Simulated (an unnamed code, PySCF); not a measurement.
Gas-phase reaction (SMILES): CCCC=O + 3 C (CH4) → C=O (CH2O) [formaldehyde] + 3 CC (C2H6); bond separation energy.

Geometries: B3LYP-D3(BJ)/def2-TZVP minima from the unnamed code, one conformer each, not searched for the lowest. Correlated levels leave the core frozen unless marked. Spin-orbit coupling is left out. Non-relativistic. CBS marks a two-point X^-3 extrapolation of the correlation energy; Hartree-Fock from the larger set. The bracket is a focal-point correction in the basis named. Thermal terms are rigid-rotor harmonic-oscillator values from B3LYP-D3(BJ) frequencies (unnamed code or PySCF) at 298.15 K and 1 atm. 1 Eh = 627.5095 kcal/mol.

```json
[
 {"species": "CCCC=O", "E, RI-MP2/CBS(cc-pVTZ,cc-pVQZ)+[CCSD(T)-MP2]/cc-pVTZ (unnamed code) (Eh)": "-232.18638", "E, wB97X-V/def2-TZVPD (unnamed code) (Eh)": "-232.47738", "H - E (Eh)": "0.11975", "G - E (Eh)": "0.08296"},
 {"species": "C (CH4)", "E, RI-MP2/CBS(cc-pVTZ,cc-pVQZ)+[CCSD(T)-MP2]/cc-pVTZ (unnamed code) (Eh)": "-40.46125", "E, wB97X-V/def2-TZVPD (unnamed code) (Eh)": "-40.51531", "H - E (Eh)": "0.04840", "G - E (Eh)": "0.02728"},
 {"species": "C=O (CH2O)", "E, RI-MP2/CBS(cc-pVTZ,cc-pVQZ)+[CCSD(T)-MP2]/cc-pVTZ (unnamed code) (Eh)": "-114.39194", "E, wB97X-V/def2-TZVPD (unnamed code) (Eh)": "-114.51118", "H - E (Eh)": "0.03033", "G - E (Eh)": "0.00552"},
 {"species": "CC (C2H6)", "E, RI-MP2/CBS(cc-pVTZ,cc-pVQZ)+[CCSD(T)-MP2]/cc-pVTZ (unnamed code) (Eh)": "-79.71807", "E, wB97X-V/def2-TZVPD (unnamed code) (Eh)": "-79.82947", "H - E (Eh)": "0.07887", "G - E (Eh)": "0.05302"}
]
```

Task: Work out ΔE and ΔH, ΔG, ΔS and the equilibrium constant at 298.15 K at the first level, then ΔH at the second.

Result: 
1. ΔE = [(-114.39194) + 3×(-79.71807)] - [(-232.18638) + 3×(-40.46125)] = 0.02398 Eh = 15.0 kcal/mol at RI-MP2/CBS(cc-pVTZ,cc-pVQZ)+[CCSD(T)-MP2]/cc-pVTZ.
2. The terms H - E add up to 0.00199 Eh, so ΔH = (0.02398 + (0.00199))×627.5095 = 16.3 kcal/mol.
3. The terms G - E add up to -0.00022 Eh, so ΔG = 14.9 kcal/mol, and ΔS = (0.00199 - (-0.00022))×627509.5/298.15 = 4.7 cal/(mol K).
4. log10 K = -ΔG/(RT ln 10) = -10.9, with RT ln 10 = 1.3642 kcal/mol.
5. At wB97X-V/def2-TZVPD the same steps give ΔE = 14.9 and ΔH = 16.1 kcal/mol, a shift of -0.2 from the first level.
6. Tabulated enthalpies of formation (CCCC=O -48.9 kcal/mol, CRC Handbook; C (CH4) -17.8 kcal/mol, ATcT 1.112; C=O (CH2O) -26.1 kcal/mol, ATcT 1.112; CC (C2H6) -20.0 kcal/mol, ATcT 1.112) give ΔH = 16.2, so the errors are +0.1 and -0.1 kcal/mol; the tables hold anharmonic motion, scalar relativity, and any other conformers, which both levels lack, and core correlation, which the frozen-core level lacks. G2/97 and CRC values are older and not checked against later work.
